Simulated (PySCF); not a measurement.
An unknown is described by computed data only.

Formula: C3H4ClF.

- Triplet: lowest triplet excitation (Tamm–Dancoff): 5.98 eV [TDA PBE0/def2-SVPD]
- UV, strongest line: among the 6 lowest singlet transitions: S6 at 8.34 eV (149 nm, f = 0.027) [TDDFT PBE0/def2-SVPD]
- Dipole: 2.87 D [PBE0/def2-SVPD]
- Rotational structure: rotational constants A, B, C: 7.021, 3.065, 2.429 GHz [GFN2-xTB]
- UV, first state: lowest singlet excitation: 6.63 eV (187 nm, f = 0.004) [TDDFT PBE0/def2-SVPD]
- 13C NMR: chemical shifts (computed TMS as zero) by class: 72.9 (1 C), 37.8 (1 C), 17.3 (1 C) ppm [GIAO PBE0/pcSseg-1]

The electronic properties come from PySCF, for the isolated species, density fitting. Levels stand in brackets. NMR shifts are as computed; neighbouring signals can stand in another order in a measured spectrum. Geometry: GFN2-xTB; no solvent, vibrations or thermal averaging. Each NMR value is the plain mean over a class of atoms that symmetry, rotation or inversion makes alike.

**Question.** Propose a structure and show how it fits.

**Answer.** Numbering: `[F:1][C@@H:2]1[CH2:3][C@@H:4]1[Cl:5]`. Its formula, C3H4ClF, gives 1 degree of unsaturation: 1 ring and 0 π bonds in the structure found. 3 carbons fall into 3 classes; from least to most shielded: sp3 C–F carbon [C2] (72.9 ppm), sp3 C–Cl carbon [C4] (37.8 ppm), three-membered-ring carbon [C3] (17.3 ppm). The optimised geometry has point group C1 and is an asymmetric top. Structure: `[C@H]1([C@H](F)C1)Cl`. Computed isomers that give other values at the same levels: `C/C(F)=C\Cl` (rotational constant A: 8.986 GHz; this holds for the one conformer computed); `F/C=C/CCl` (13C chemical shifts (computed TMS as zero) by class: 163.5 (1 C), 117.2 (1 C), 46.5 (1 C) ppm); `C=C[C@H](F)Cl` (smallest rotational constant: 2.241 GHz; this holds for the one conformer computed). The assignments are read from this structure; whether some other isomer fits the data as well wasn't checked. The mirror image fits equally.

Timing: 5 timed runs behind this (inputs of 9 atoms) needed 6.9 to 14 s of wall time each (median 9.8 s), on one thread of Arm Neoverse V1 or Arm Neoverse V2 (where recorded). Among them: PBE0/pcSseg-1 NMR shielding (2 runs), 6.9 to 7.8 s each; TDDFT PBE0/def2-SVPD, 9.8 s. This isn't a like-for-like benchmark. Some hosts were shared with other jobs, which can slow a run.
